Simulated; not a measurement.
Property card for CoBr2

CoBr₂:
```
CELL_PARAMETERS angstrom
      3.74588     0.00000     0.00000
     -1.87294     3.24403     0.00000
      0.00000     0.00000     6.38055
ATOMIC_POSITIONS crystal
  Co 0.00000 0.00000 0.00000
  Br 0.33333 0.66667 0.22317
  Br 0.66667 0.33333 0.77683
```
The run is spin-polarised; directions of the spins, atom by atom: ↑ 0 0.

Space group P-3m1 (No. 164), CdI2 type; conventional cell a = b = 3.7459 Å, c = 6.3806 Å, α = β = 90.00°, γ = 120.00°.

Method: r²SCAN in a plane-wave PAW code. The cell and atoms are relaxed at this level. Other levels are named where they apply.

### Cell and energy

- Volume per atom = 25.84 Å³
- Density = 4.68 g/cm³
- Formation energy from the elements (no fitted shifts) = -0.64 eV/atom

### Electronic structure

* **Band gap**: 1.52 eV (indirect)
* **Valence-band maximum**: at M
* **Conduction-band minimum**: at K (2 equivalent valleys)
* **Smallest direct gap on the standard path**: 1.59 eV

### Magnetism

* **Magnetic order**: ferromagnetic
* **Net moment**: 1.00 μB per atom

Measured values beside these (the calculation is for a static lattice, so differences also hold thermal and zero-point effects unless the basis says static lattice):

| quantity | measured | r²SCAN | basis and source |
|---|---|---|---|
| ΔH_f (eV/atom) | -0.76 | -0.64 | room temperature; 298 K; as given in CRC Handbook of Chemistry and Physics, Standard Thermodynamic Properties of Chemical Substances |

The first step of the workflow began from a Materials Project structure, measured or hypothetical; the Crystallography Open Database files this formula in space group No. 164, but the cells were not matched. Its standing as an ambient phase is unchecked. The r²SCAN relaxation kept the symmetry of its start; whether a distortion lowers the energy is not shown. Magnetic state: ferromagnetic, chosen from 5 collinear starts compared on coarse meshes (ties went to the first, and starts can fall back to one state), not a proven ground state. Other orbital occupations within this spin state were not tried. No Hubbard U is applied. A crystal of weakly bound layers computed without a dispersion correction: the cell and the soft elastic constants depend strongly on that. The references are the lowest solids computed at this level, not always the standard phases. Scalar-relativistic: spin–orbit coupling is off unless named, which matters more the heavier the elements.

Potentials: the later of the program's two PAW sets.
